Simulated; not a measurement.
HgS (P3₂21, No. 154)

Method: r²SCAN (plane waves, PAW).

Numerical settings: plane-wave cutoff 560 eV, 12×12×4 k mesh (along the axes of the cell as run), Fermi–Dirac smearing 0.01 eV, scalar-relativistic PAW data made under PBE.

Cell (relaxed at this level):

```cif
data_Hg3S3
_chemical_formula_sum 'Hg3 S3'
_space_group_name_H-M_alt 'P3221'
_space_group_IT_number 154
_space_group_name_Hall 'P 32 2"'
_cell_length_a 4.26769
_cell_length_b 4.26769
_cell_length_c 9.63800
_cell_angle_alpha 90.000
_cell_angle_beta 90.000
_cell_angle_gamma 120.000
loop_
_atom_site_label
_atom_site_type_symbol
_atom_site_symmetry_multiplicity
_atom_site_Wyckoff_symbol
_atom_site_fract_x
_atom_site_fract_y
_atom_site_fract_z
_atom_site_occupancy
Hg1 Hg 3 a 0.25444 0.25444 0.00000 1
S1 S 3 b 0.52818 0.52818 0.50000 1
```

- bulk modulus B0: 16.9 GPa
- band gap: 1.92 eV
- smallest direct gap on the k points sampled: 1.96 eV

Note: the volume lies 8 % above that of the published cell; the bulk modulus comes from volumes at which shape and atoms were relaxed.

Spin–orbit coupling is not included.

The computed numbers hold no vibrational or temperature effects.
